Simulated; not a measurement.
**Solid bromine: smallest direct gap on the k points sampled by level of theory**

No measured value is used here.

| level (code) | value (eV) |
|---|---|
| LDA+SOC | 1.35 |
| BLYP | 1.61 |
| r²SCAN+SOC | 1.78 |
| B3LYP (VWN-RPA form) | 3.19 |
| G0W0@PBEsol | 3.07 ± 0.005 |

At these levels the smallest gap is indirect and lower: BLYP 1.60, B3LYP (VWN-RPA form) 3.10, G0W0@PBEsol 3.02 eV. Computed values are for a static lattice. Levels without +SOC have no spin–orbit coupling; where heavier elements are present it shifts gaps, mostly down, and can invert bands.  A ± on a computed value is a rough bar: the spread of its extrapolation, a floor set from checks against published values, or a statistical error. Values are at the measured cell (atoms relaxed with PBEsol). Cutoffs and k meshes differ between the levels. The program's density-functional and Hartree–Fock values are scalar-relativistic unless marked +SOC, with PAW data made under PBE.

The program is a first-principles code.
